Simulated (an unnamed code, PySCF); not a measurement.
Gas-phase reaction (SMILES): CC (C2H6) [ethane] → [CH2]C + H atom; the C-H bond at the site shown breaks (other sites are not compared here).

Each molecule is optimised on its own at B3LYP-D3(BJ)/def2-TZVP (unnamed code). Cores are frozen in the correlated levels unless marked. UHF or UKS for open shells. Spin-orbit coupling is left out. No relativistic terms. Basis-set limits of correlation are two-point, X^-3; Hartree-Fock from the larger set. [CCSD(T)-MP2]/basis is that difference in the basis named. Thermal terms are rigid-rotor harmonic-oscillator values from B3LYP-D3(BJ) frequencies (PySCF) at 298.15 K and 1 atm. 1 Eh = 627.5095 kcal/mol. Atoms have translation alone. Electronic entropy comes from spin alone.

```tsv
species	E, RI-MP2/CBS(def2-TZVPPD,def2-QZVPPD)+[CCSD(T)-MP2]/def2-TZVPPD (unnamed code) (Eh)	E, PBE/def2-TZVPD (unnamed code) (Eh)	H - E (Eh)	G - E (Eh)
CC (C2H6)	-79.71825	-79.73096	0.07887	0.05302
[CH2]C	-79.04401	-79.06453	0.06403	0.03493
H atom	-0.49998	-0.49962	0.00236	-0.01065
```

Question: Work out ΔE and ΔH, ΔG, ΔS and the equilibrium constant at 298.15 K at the first level, then ΔH at the second.

Answer: 
1. ΔE = [(-79.04401) + (-0.49998)] - [(-79.71825)] = 0.17426 Eh = 109.3 kcal/mol at RI-MP2/CBS(def2-TZVPPD,def2-QZVPPD)+[CCSD(T)-MP2]/def2-TZVPPD.
2. The terms H - E add up to -0.01248 Eh, so ΔH = (0.17426 + (-0.01248))×627.5095 = 101.5 kcal/mol.
3. The terms G - E add up to -0.02874 Eh, so ΔG = 91.3 kcal/mol, and ΔS = (-0.01248 - (-0.02874))×627509.5/298.15 = 34.2 cal/(mol K).
4. log10 K = -ΔG/(RT ln 10) = -66.9, with RT ln 10 = 1.3642 kcal/mol.
5. With ΔH and ΔS taken as constant, ΔG changes sign near ΔH/ΔS = 2970 K, a rough figure that leaves out heat capacities.
6. At PBE/def2-TZVPD the same steps give ΔE = 104.7 and ΔH = 96.8 kcal/mol, a shift of -4.7 from the first level.
7. Tabulated enthalpies of formation (CC (C2H6) -20.0 kcal/mol, ATcT 1.112; [CH2]C 28.9 kcal/mol, G2/97 table; H atom 52.1 kcal/mol, ATcT 1.112) give ΔH = 101.0, so the errors are +0.5 and -4.2 kcal/mol; the tables hold anharmonic motion, scalar relativity, spin-orbit effects, which both levels lack, and core correlation, which the frozen-core level lacks. G2/97 and CRC values are older and not checked against later work.
